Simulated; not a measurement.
Pair of molecules: CH4O (SMILES CO) (first 6 atoms) with CH5N (SMILES CN); geometry from B3LYP-D3(BJ)/def2-TZVP.
(charge 0, multiplicity 1):
```
atom    x (Å)    y (Å)    z (Å)
----  -------  -------  -------
C      0.7367   0.2766   0.2620
O      0.5017  -0.9136   0.9811
H     -0.1938   0.7666  -0.0550
H      1.3031   0.0207  -0.6346
H      1.3266   1.0048   0.8358
H      0.0076  -0.6872   1.7961
C      0.5494   0.0527   4.2876
N     -0.6630  -0.2254   3.5094
H      1.0558   0.9183   3.8601
H      1.2278  -0.7959   4.2023
H      0.3681   0.2491   5.3502
H     -1.3044   0.5581   3.5417
H     -1.1560  -1.0288   3.8813
```

Basis-set superposition error: the interaction energy with monomers in their own basis, and in the dimer's basis (counterpoise).

Programs: an electronic-structure code (Gaussian basis) for Hartree–Fock, density functionals and correlated methods. Each number belongs to the level named beside it.

```
level                  uncorrected (kJ/mol)  counterpoise (kJ/mol)  difference
---------------------  --------------------  ---------------------  ----------
HF/aug-cc-pVDZ                        -20.1                  -18.0         2.1
PBE/def2-TZVPPD                       -31.9                  -31.3         0.6
BLYP/def2-TZVPPD                      -24.6                  -24.0         0.6
r2SCAN/def2-TZVPPD                    -33.3                  -32.8         0.5
B3LYP/def2-TZVPPD                     -27.0                  -26.5         0.5
BHLYP/def2-TZVPPD                     -28.5                  -28.2         0.4
CAM-B3LYP/def2-TZVPPD                 -30.8                  -30.3         0.5
wB97X-V/def2-TZVPPD                   -32.8                  -32.4         0.4
B2PLYP/def2-TZVPPD                    -29.9                  -28.7         1.2
SCS-MP2/aug-cc-pVDZ                   -32.4                  -25.4         7.0
```

The error is largest for SCS-MP2/aug-cc-pVDZ (7.0 kJ/mol) and smallest for BHLYP/def2-TZVPPD (0.4 kJ/mol).

The program is a first-principles code.
